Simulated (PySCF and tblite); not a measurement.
Values are calculated unless marked as measured or tabulated.
## Conformer ensemble of C4H8, numbered as in [CH2:1]=[CH:2][CH2:3][CH3:4]

Level: PBE0-D3(BJ)/def2-TZVP//PBE0-D3(BJ)/def2-SVP, thermal terms from GFN2-xTB, symmetry numbers and mirror pairs counted. Conformers within 4 kcal/mol (GFN2-xTB free energy) were kept, 5 at most. GIAO shieldings: PBE0/pcSseg-1. Shifts are against TMS (¹H), TMS (¹³C) at the same level; of two unlike H on one atom, a is the less shielded. Codes: tblite and PySCF.

Torsions listed: C1–C2–C3–C4. Of a mirror pair one member is shown.

```tsv
conformer	shape	symmetry	E(GFN2) kcal/mol	E(DFT) kcal/mol	G(298.15 K) kcal/mol	weight %	dipole D
1	-120°	C1 (pair)	0.00	0.08	0.00	70.2	0.41
2	0°	Cs	0.63	0.00	0.51	29.8	0.51
```

Weights (%) against temperature:

| T (K) | 1 | 2 | S(mix) cal/mol/K |
| --- | --- | --- | --- |
| 250 | 70.3 | 29.7 | 2.18 |
| 273.15 | 70.2 | 29.8 | 2.18 |
| 298.15 | 70.2 | 29.8 | 2.18 |
| 323.15 | 70.0 | 30.0 | 2.18 |
| 373.15 | 69.8 | 30.2 | 2.18 |

Averaged shifts at 298.15 K. ¹H: 6.07 (H2, 1H), 5.30 (H1a, 1H), 5.23 (H1b, 1H), 2.02 (H3, 2H), 1.02 (H4, 3H) ppm. ¹³C: 149.8 (C2), 120.8 (C1), 31.2 (C3), 14.7 (C4) ppm.

Coordinates of conformer 1 (Å):

```xyz
12

C     1.899    0.447   -0.602
C     0.751    0.580    0.064
C    -0.229   -0.518    0.337
C    -1.609   -0.241   -0.252
H     2.566    1.297   -0.770
H     2.216   -0.522   -1.001
H     0.472    1.574    0.442
H    -0.325   -0.648    1.430
H     0.167   -1.469   -0.055
H    -1.559   -0.143   -1.347
H    -2.033    0.695    0.145
H    -2.315   -1.052   -0.014
```

Coordinates of conformer 2 (Å):

```xyz
12

C     1.698   -0.317   -0.315
C     0.619   -0.813    0.293
C    -0.809   -0.451    0.017
C    -1.034    0.580   -1.075
H     2.703   -0.647   -0.039
H     1.627    0.433   -1.107
H     0.764   -1.563    1.080
H    -1.263   -0.101    0.962
H    -1.359   -1.379   -0.224
H    -0.641    0.232   -2.043
H    -0.537    1.533   -0.837
H    -2.107    0.787   -1.205
```

Shifts are unscaled: against experiment ¹³C can be off by 15 ppm or more and ¹H by 0.8 ppm.

Search and properties took 21 s on 1 thread of Arm Neoverse V1 (shared host) (rough), launched as `OMP_NUM_THREADS=1 python ens_run.py task.json out`.
